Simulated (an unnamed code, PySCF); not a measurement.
Species: boron oxyfluoride, sum formula BOF (charge 0, singlet). SMILES: O=BF
Coordinates optimised at B3LYP-D3(BJ)/def2-TZVP (unnamed code):
```
B
O 1 1.2071
F 1 1.2860 2 180.00
```

PBE beside other levels, property by property. Cores are frozen in the correlated levels unless marked. UHF or UKS for open shells. No spin-orbit coupling. No relativistic terms. CBS marks a two-point X^-3 extrapolation of the correlation energy; Hartree-Fock from the larger set. Rows marked 298 K are enthalpies with B3LYP-D3(BJ) harmonic zero-point and thermal terms from PySCF. Enthalpies of formation rest on the atoms' values in the G2/97 table (older ones for B and Si), with no core term in the frozen-core levels. The coupled-cluster column (unnamed code) is a level with limits of its own: CCSD(T)/CBS(aug-cc-pVTZ,aug-cc-pVQZ).

| property | SVWN5/def2-TZVPD (unnamed code) | B2PLYP-D3(BJ)/def2-TZVPD (unnamed code + dftd3) | CCSD(T)/aug-cc-pVDZ (unnamed code) | coupled cluster | measured |
|---|---|---|---|---|---|
| enthalpy of formation at 298 K by atomisation (kcal/mol) | -201.1 | -138.0 | -105.0 | -137.4 | -145.1 |
| B-F bond dissociation enthalpy, 298 K, to [B]=O + F atom (kcal/mol) | 186.1 | 159.8 | 147.1 | 160.9 | - |

Measured values: CRC Handbook, as tabulated in the package chemicals; they hold spin-orbit effects, which all levels lack, and core correlation, which the frozen-core levels lack. This is an older compilation, not checked against later work.

### Question
What does PBE/def2-TZVPD (unnamed code) give for each property, and on which side of the measured value, or else of coupled cluster, does it fall?

### Answer

- enthalpy of formation at 298 K by atomisation: PBE lies 6.8 kcal/mol below the measured value; PBE gives -151.9 kcal/mol.
- B-F bond dissociation enthalpy, 298 K, to [B]=O + F atom: PBE lies 2.1 kcal/mol above coupled cluster; PBE gives 163.0 kcal/mol.
